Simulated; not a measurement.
Born–Oppenheimer molecular dynamics of CHO₃ (5 atoms, charge 0, multiplicity 2). It starts from a relaxed structure.

Theory: UKS revPBE/STO-3G.

```yaml
ensemble: NVT, Langevin thermostat
time_step: 1 fs
steps_asked: 266
set_temperature: 500 K
friction: 0.01 /fs
seed: 333391
```

Frames 5 fs apart, positions in Å.

Velocities at 150.0 fs (Å/ps):

```
O -3.01 1.22 3.35
C 2.37 -7.36 0.06
O 2.27 -4.99 -5.33
O -4.68 3.25 -0.16
H 20.20 43.11 -44.95
```

```xyz
5
Properties=species:S:1:pos:R:3 time_fs=150.0 energy_less_start_eV=0.208 T=549
O 0.229 -1.412 1.100
C -0.091 -0.529 0.226
O -1.246 -0.549 -0.552
O 0.651 0.678 0.086
H 0.043 1.289 -0.442
5
Properties=species:S:1:pos:R:3 time_fs=155.0 energy_less_start_eV=0.304 T=401
O 0.217 -1.406 1.121
C -0.093 -0.552 0.209
O -1.229 -0.574 -0.574
O 0.638 0.702 0.086
H 0.137 1.367 -0.614
5
Properties=species:S:1:pos:R:3 time_fs=160.0 energy_less_start_eV=0.101 T=659
O 0.204 -1.407 1.146
C -0.111 -0.521 0.176
O -1.213 -0.613 -0.579
O 0.651 0.731 0.096
H 0.186 1.180 -0.718
5
Properties=species:S:1:pos:R:3 time_fs=165.0 energy_less_start_eV=0.254 T=497
O 0.191 -1.398 1.143
C -0.129 -0.470 0.151
O -1.197 -0.654 -0.565
O 0.673 0.752 0.119
H 0.189 1.022 -0.814
5
Properties=species:S:1:pos:R:3 time_fs=170.0 energy_less_start_eV=0.122 T=746
O 0.176 -1.380 1.110
C -0.133 -0.421 0.172
O -1.180 -0.693 -0.542
O 0.681 0.761 0.129
H 0.367 1.063 -0.814
5
Properties=species:S:1:pos:R:3 time_fs=175.0 energy_less_start_eV=0.184 T=566
O 0.150 -1.344 1.074
C -0.119 -0.385 0.213
O -1.175 -0.728 -0.531
O 0.685 0.770 0.132
H 0.513 1.274 -0.786
5
Properties=species:S:1:pos:R:3 time_fs=180.0 energy_less_start_eV=0.349 T=420
O 0.138 -1.313 1.051
C -0.118 -0.360 0.231
O -1.173 -0.762 -0.535
O 0.704 0.786 0.149
H 0.507 1.410 -0.664
5
Properties=species:S:1:pos:R:3 time_fs=185.0 energy_less_start_eV=0.215 T=707
O 0.136 -1.303 1.053
C -0.148 -0.342 0.189
O -1.163 -0.782 -0.553
O 0.750 0.805 0.177
H 0.319 1.387 -0.597
5
Properties=species:S:1:pos:R:3 time_fs=190.0 energy_less_start_eV=0.483 T=220
O 0.131 -1.300 1.080
C -0.172 -0.331 0.151
O -1.158 -0.786 -0.575
O 0.780 0.824 0.187
H 0.138 1.345 -0.478
5
Properties=species:S:1:pos:R:3 time_fs=195.0 energy_less_start_eV=0.278 T=417
O 0.121 -1.297 1.106
C -0.158 -0.343 0.149
O -1.160 -0.773 -0.595
O 0.760 0.827 0.178
H 0.182 1.447 -0.407
5
Properties=species:S:1:pos:R:3 time_fs=200.0 energy_less_start_eV=0.266 T=492
O 0.105 -1.281 1.117
C -0.130 -0.380 0.181
O -1.161 -0.743 -0.612
O 0.711 0.810 0.160
H 0.283 1.628 -0.399
5
Properties=species:S:1:pos:R:3 time_fs=205.0 energy_less_start_eV=0.251 T=434
O 0.103 -1.262 1.134
C -0.120 -0.394 0.200
O -1.157 -0.719 -0.630
O 0.665 0.788 0.145
H 0.262 1.527 -0.410
```

Of the whole run (266 fs, mean temperature of the second half 495 K): A run of 0.27 ps of so small a system gives no equilibrium averages. Limits of this set-up: minimal basis.

The run took 3.8 min on 1 thread of Arm Neoverse V2 (shared host), peak memory 0.087 GiB.
